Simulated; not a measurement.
## YHf: from a trial structure to a relaxed crystal

All numbers below come from DFT PBE, scalar-relativistic, plane waves, PAW. Cutoff 420 eV, Γ-centred k mesh, Gaussian smearing, no spin polarisation in the final step.

The start puts YHf on the sites of a reported CoO cell (I4/mmm, No. 139), with Y in place of Co, Hf in place of O, at a guessed volume.

```yaml
crystal:
  lattice:
    - [-2.08380, 2.08380, 2.91186]
    - [2.08380, -2.08380, 2.91186]
    - [2.08380, 2.08380, -2.91186]
  atoms:
    - { symbol: Y, position: [0.00000, 0.00000, 0.00000] }
    - { symbol: Hf, position: [0.50000, 0.50000, 0.00000] }
```

Steps on the 6×6×6 mesh (2 atoms). 4 of 4 steps are shown, and the free energy counts from the last. Trial steps that were taken back and renewals of the plane-wave basis can be among the rows.

```tsv
step	ΔF (meV/atom)	V (Å³/atom)	P (GPa)
1	87.5	25.29	8.13
2	0.6	28.95	0.27
3	0.3	29.10	0.04
4	0.0	29.10	0.04
```

The cell was then made exact in the group found at 0.06 Å. A final relaxation ran on a 16×16×16 mesh. The relaxed crystal, Fm-3m (No. 225):

```cif
data_structure
_symmetry_space_group_name_H-M 'Fm-3m'
_symmetry_Int_Tables_number 225
_cell_length_a 6.1602
_cell_length_b 6.1602
_cell_length_c 6.1602
_cell_angle_alpha 90.000
_cell_angle_beta 90.000
_cell_angle_gamma 90.000
_cell_volume 233.77
loop_
_atom_site_label
_atom_site_type_symbol
_atom_site_symmetry_multiplicity
_atom_site_Wyckoff_symbol
_atom_site_fract_x
_atom_site_fract_y
_atom_site_fract_z
_atom_site_occupancy
Y1 Y 4 a 0.00000 0.00000 0.00000 1
Hf1 Hf 4 b 0.50000 0.00000 0.00000 1
```

- Volume per atom: 29.22 Å³
- Density: 7.60 g/cm³
- Energy over the elements: 1.17 eV/atom
- Gap on the 16×16×16 mesh: 0 eV (a metal)

The zero of energy is the elements' standard structures at the same level; no fitted shifts are applied.

The final run used a 16×16×16 mesh on its 2-atom cell and 0.10 eV smearing. For metals, differences of a few meV/atom aren't resolved. Spin–orbit coupling is left out.

Symmetry constrained the relaxation, so the result can be a saddle point.

Cost: 3 runs of about 0.56 core-minutes in all, on Arm Neoverse V2 (shared hosts).